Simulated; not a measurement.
Hematite (α-Fe2O3), relaxed (plane waves) with several semilocal functionals. Each gives its own volume and its own bulk modulus. All runs are antiferromagnetic, but LDA's ended in a low-spin metallic state (about 1.1 μB per Fe), the others in high-spin states with a gap (3.1 to 3.7 μB per Fe):

```json
[
 {"level": "LDA", "V0 (Å³/atom)": "8.198", "bulk modulus B0 (GPa)": "279.2", "ln V0": "2.1039", "ln B0": "5.6319"},
 {"level": "PBEsol", "V0 (Å³/atom)": "9.533", "bulk modulus B0 (GPa)": "173.2", "ln V0": "2.2548", "ln B0": "5.1544"},
 {"level": "PBE", "V0 (Å³/atom)": "10.037", "bulk modulus B0 (GPa)": "170.0", "ln V0": "2.3063", "ln B0": "5.1358"}
]
```

### Question
Fit a straight line to ln B0 against ln V0. What does it predict for r²SCAN, whose volume is 9.962 Å³/atom?

### Answer
With x = ln V0 and y = ln B0: means 2.22167 and 5.30737; Σ(Δx Δy) = -0.05781, Σ(Δx²) = 0.02213, so the slope is -2.61. At x = 2.2988 the line gives y = 5.30737 + (-2.61) × (2.2988 − 2.22167) = 5.1061, or 165.0 GPa. The run with r²SCAN gives 210.0 GPa, +27.3 % from the line. The rows used scatter about it by up to 6.4 %, while the largest value lies 64 % above the smallest. For comparison, PBE's own equation of state has B′ = 3.6, the slope −d ln B/d ln V at a fixed functional; the two needn't agree, since functionals also differ at one volume. Here the line also joins two spin states: its slope rests on the low-spin LDA point, so it isn't a trend within high-spin hematite and is a poor guide to r²SCAN.

Measured: 204 GPa (measured, 300 K, copied from a table, unchecked, no zero-point or thermal correction, our sources range from 204 to 231; as tabulated in BurnMan's mineral tables).

Spin-polarised runs: LDA (opposed moments, low spin), PBEsol (opposed moments), r²SCAN (opposed moments), PBE (opposed moments).

The program's density-functional and Hartree–Fock values are scalar-relativistic unless marked +SOC, with PAW data made under PBE.

The program is a quantum-chemistry and plane-wave code.
